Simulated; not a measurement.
Input:

Input:
```yaml
crystal:
  periodic: [false, false, false]
  atoms:
    - {symbol: O, position_ang: [0.00099809, 0.01389308, 1.14711140]}
    - {symbol: C, position_ang: [0.00924645, 1.12452499, 0.24677396]}
    - {symbol: C, position_ang: [-0.00831003, -1.06235820, 0.31731738]}
    - {symbol: C, position_ang: [0.00561935, 0.80061591, -1.07178213]}
    - {symbol: C, position_ang: [-0.00608590, -0.66131746, -0.98413576]}
    - {symbol: H, position_ang: [0.01719716, 2.05952955, 0.79186404]}
    - {symbol: H, position_ang: [-0.01570943, -2.02795876, 0.80476096]}
    - {symbol: H, position_ang: [-0.01229172, -1.35150690, -1.82255693]}
basis:
  gaussian:
    orbitals: aug-cc-pVDZ
total_charge: -1
magnetization: {spin_polarized: false}
correlation: {method: ccsd_t, electrons: outside_noble_gas}
output: {forces: true}
```

Problem. Predict the final energy.

Solution. -228.81209 Eh (CCSD(T)/aug-cc-pVDZ). The basis has 142 functions. The run takes roughly 6 core-minutes.
